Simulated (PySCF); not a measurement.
Molecule: SMILES C(C)CNC, C₄H₁₁N.

Geometry:
```csv
atom,x (Å),y (Å),z (Å)
C1,2.249,-0.933,0.016
C2,1.249,0.166,-0.305
C3,-0.176,-0.183,0.091
N4,-1.104,0.855,-0.284
C5,-2.473,0.579,0.061
H6,3.272,-0.640,-0.261
H7,2.011,-1.861,-0.528
H8,2.252,-1.173,1.091
H9,1.546,1.098,0.211
H10,1.260,0.399,-1.382
H11,-0.205,-0.425,1.180
H12,-0.477,-1.115,-0.424
H13,-0.809,1.741,0.120
H14,-2.830,-0.302,-0.499
H15,-2.649,0.368,1.140
H16,-3.116,1.426,-0.226
```

Geometry PBE0-D3(BJ)/def2-SVP throughout; GIAO in PySCF 2.14, gas phase, one conformer, non-relativistic; equivalent atoms averaged; functional PBE0.

For orientation, pcSseg-1 gives these shifts δ (against TMS at the same level): C3 57.5, C5 38.5, C2 27.6, C1 13.6, H14/H15/H16 2.45, H11/H12 2.23, H9/H10 1.34, H6/H7/H8 0.97, H13 -0.71 ppm.

A run gave: C3 54.2, C5 36.5, C2 25.7, C1 13.0, H14/H15/H16 2.22, H11/H12 2.13, H9/H10 1.25, H6/H7/H8 0.82, H13 -0.83 ppm (shifts δ (against TMS at the same level)).

**Question.** Which basis set was used in that run?
A. STO-3G
B. 6-31G
C. 6-311+G(2d,p)
D. def2-TZVP
E. def2-SVP

**Answer.** E. H11/H12 tells them apart best: def2-SVP gives 2.13, 6-31G gives 2.50, STO-3G gives 1.18, 6-311+G(2d,p) gives 2.39, def2-TZVP gives 2.38 ppm.

Wall times with 16 atoms in the input: PBE0/STO-3G NMR shielding, 2 s; PBE0/6-31G NMR shielding, 4.2 s; PBE0/def2-SVP NMR shielding, 7.8 s; PBE0/6-311+G(2d,p) NMR shielding, 15 s; PBE0/def2-TZVP NMR shielding, 18 s; PBE0/pcSseg-1 NMR shielding, 20 s. They ran on one thread (processor not recorded). The times give a sense of scale, and aren't a controlled comparison.
